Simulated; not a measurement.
# PBE-QIDH/6-311+G(d,p) run of C2H4Si (ethynylsilane)

Aim: the vertical singlet–triplet gap of C2H4Si (ethynylsilane) at PBE-QIDH/6-311+G**, from 2 runs. 

The calculation is run with an electronic-structure code.

49 further runs of the same task are left out: 7 that didn't finish, 42 set aside as unsound or not needed.

### Step 1. Starting point

C2H4Si has 7 atoms, charge 0, and is taken as a singlet. As SMILES, `C#C[SiH3]`. The coordinates come from a PBE0-D4/def2-TZVP relaxation.

Bond lengths: C1–C2 1.206 Å, C2–Si3 1.823 Å, C1–H4 1.066 Å, Si3–H5 1.483 Å, Si3–H6 1.483 Å, Si3–H7 1.483 Å. Angles: C1–C2–Si3 180.0°, C2–C1–H4 180.0°, C2–Si3–H5 109.3°, C2–Si3–H6 109.3°, C2–Si3–H7 109.3°, H5–Si3–H6 109.6°, H5–Si3–H7 109.6°, H6–Si3–H7 109.6°.

### Step 2. The energy at PBE-QIDH/6-311+G(d,p)

The input, input.yaml:

```yaml
crystal:
  periodic: [false, false, false]
  atoms:
    - {symbol: C, position_ang: [-0.580700, -1.871400, 0.172200]}
    - {symbol: C, position_ang: [-0.218500, -0.726500, 0.062400]}
    - {symbol: Si, position_ang: [0.329800, 1.004300, -0.103800]}
    - {symbol: H, position_ang: [-0.901000, -2.883500, 0.269300]}
    - {symbol: H, position_ang: [-0.094500, 1.528300, -1.425000]}
    - {symbol: H, position_ang: [-0.281700, 1.818100, 0.974900]}
    - {symbol: H, position_ang: [1.807900, 1.062900, 0.004400]}
basis:
  gaussian: {orbitals: 6-311+G_st__st_-spherical.json}
hamiltonian: {xc: {name: PBE-QIDH}}
correlation: {frozen_orbitals: {C: 1, H: 0, Si: 5}}
accuracy: high
output: {orbitals: {seedname: orbitals}}
```

The basis set 6-311+G** is read from a file made from the Basis Set Exchange's data (not shown).

On the command line:

```
$ dft run input.yaml --threads 1 --pin off --max-ram 3480MiB --events-out events.jsonl --progress --plain --runs-dir runs
```

What it wrote:

```text
Warning: RAYON_NUM_THREADS=1 ignored (pool sized by the plan → 1); use --threads N
Functional definition: PBE-QIDH
  name "PBE-QIDH"
  parameter a = 3^(-1/3)
  parameter c = 1/3
  exchange = (1 - a)*pbe_x + a*exact_x
  correlation = (1 - c)*pbe_c + c*(mp2_os + mp2_ss)
1694 factors; integrals over basis functions are off by at most 4.2e-9 eV
mean field evaluation 1: about -9999.5606 eV, gradient 3.1e1 eV
mean field evaluation 2: about -9999.5764 eV, gradient 3.1e1 eV
mean field evaluation 4: about -10002.1684 eV, gradient 2.9e0 eV
mean field evaluation 8: about -10002.1915 eV, gradient 1.4e-1 eV
mean field evaluation 16: about -10002.1915 eV, gradient 3.7e-6 eV
mean field -10002.19154981 eV, -367.5737597267 hartree, gradient 8.2e-8 eV, S^2 0.000000; 0 other end points of the search recorded, 0 dependent functions left out
7 core orbitals not correlated: weight in the atoms' cores, before any rotation towards them, 1.000 or more for the frozen orbitals, at most 0.000 for the correlated occupied ones
reference -10002.19155181 eV, -367.5737598000 hartree; 8, 8 occupied and 83, 83 virtual orbitals, 1694 factors
second order -11.61171122 eV of doubles, -0.00000000 eV of singles
Total energy: -10006.06212222 eV, -367.7160006389 hartree
```

Run time: 8.4 s. Hardware: 1 thread of Arm Neoverse V1, shared host; peak memory 0.25 GiB.

### Step 3. The triplet, same level

The input, molecule.yaml:

```yaml
crystal:
  periodic: [false, false, false]
  atoms:
    - {symbol: C, position_ang: [-0.580700, -1.871400, 0.172200]}
    - {symbol: C, position_ang: [-0.218500, -0.726500, 0.062400]}
    - {symbol: Si, position_ang: [0.329800, 1.004300, -0.103800]}
    - {symbol: H, position_ang: [-0.901000, -2.883500, 0.269300]}
    - {symbol: H, position_ang: [-0.094500, 1.528300, -1.425000]}
    - {symbol: H, position_ang: [-0.281700, 1.818100, 0.974900]}
    - {symbol: H, position_ang: [1.807900, 1.062900, 0.004400]}
basis:
  gaussian:
    orbitals: 6-311+G_st__st_-spherical.json
magnetization:
  spin_polarized: true
  initial_magnetization: 2
hamiltonian:
  xc: {name: PBE-QIDH}
correlation:
  frozen_orbitals: {C: 1, H: 0, Si: 5}
accuracy: high
output: {orbitals: {seedname: orbitals}}
```

The basis set 6-311+G** is read from a file made from the Basis Set Exchange's data (not shown).

On the command line:

```
$ dft run molecule.yaml --threads 1 --pin off --max-ram 3480MiB --events-out events.jsonl --progress --plain --runs-dir runs
```

What it wrote, shortened:

```text
Warning: RAYON_NUM_THREADS=1 ignored (pool sized by the plan → 1); use --threads N
Functional definition: PBE-QIDH
  name "PBE-QIDH"
[...]
1694 factors; integrals over basis functions are off by at most 4.2e-9 eV
[...]
mean field -9997.35017041 eV, -367.3958423153 hartree, gradient 2.1e-10 eV, S^2 2.011393; 5 other end points of the search recorded, 0 dependent functions left out
7 core orbitals not correlated: weight in the atoms' cores, before any rotation towards them, 1.000 or more for the frozen orbitals, at most 0.000 for the correlated occupied ones
reference -9997.35017253 eV, -367.3958423932 hartree; 9, 7 occupied and 82, 84 virtual orbitals, 1694 factors
second order -9.85377003 eV of doubles, -0.00000000 eV of singles
Total energy: -10000.63476254 eV, -367.5165488498 hartree
```

It took 3.2 min on 1 thread of Arm Neoverse V1, shared host; peak memory 0.41 GiB.

### Step 4. What came out

At PBE-QIDH/6-311+G**, 7 core orbitals frozen:

| quantity | value |
| --- | --- |
| singlet: total energy | -367.71600 Eh |
| singlet: HOMO energy (SCF part's orbitals) | -10.17 eV |
| singlet: LUMO energy (SCF part's orbitals) | 0.94 eV |
| singlet: HOMO–LUMO gap (SCF part's orbitals) | 11.11 eV |
| triplet: total energy | -367.51655 Eh |
| triplet: HOMO energy (SCF part's orbitals) (highest over α and β) | -5.14 eV |
| triplet: LUMO energy (SCF part's orbitals) (lowest over α and β) | -2.25 eV |
| triplet: ⟨S²⟩ | 2.011 |
| vertical energy of the triplet above the singlet | 5.427 eV |

At this shape the triplet lies 5.43 eV (125 kcal/mol) above the singlet.
